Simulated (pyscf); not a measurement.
HO–InH–OH (SMILES [OH][InH][OH]) + CH₄ (SMILES C) → H₃C–In(OH)–OH (SMILES [CH3][In]([OH])[OH]) + H₂ (SMILES [H][H]), a four-centre exchange (singlet surface; H–In, C–H broken, C–In, H–H formed). PySCF, gas phase, ωB97X-D3(BJ)/def2-SVP geometries. Energies in kcal/mol from the separated reactants.

Small-basis levels: PySCF, no dispersion term, spherical d functions. 

Task: In single points B3LYP/6-31G*+LANL2DZ puts the saddle at 59.7 kcal/mol and the reaction energy at +8.7 kcal/mol. Should these be trusted to within a few kcal/mol? Compare with ωB97M-D3(BJ)/def2-TZVP.

Result: ωB97M-D3(BJ)/def2-TZVP gives ΔE‡ = 60.6 kcal/mol and ΔE = +10.7 kcal/mol. B3LYP/6-31G*+LANL2DZ lies 0.9 kcal/mol under it in the barrier and 2.0 kcal/mol under it in the reaction energy, so on this step it holds to within 3.0 kcal/mol. ωB97M-D3(BJ)/def2-TZVP has limits of its own. On the reactant side the descent ends in a complex (not fully relaxed), 4.1 kcal/mol under the separated species and 62.5 kcal/mol under the saddle at ωB97X-D3(BJ)/def2-TZVP. At the saddle there is also a short H–In contact that neither side keeps. At ωB97X-D3(BJ) the barrier from the zero used here is 58.3 kcal/mol. This is the saddle that the search found; another between the same sides may lie lower. Elements past Kr carry the def2 core potentials, without spin-orbit coupling.
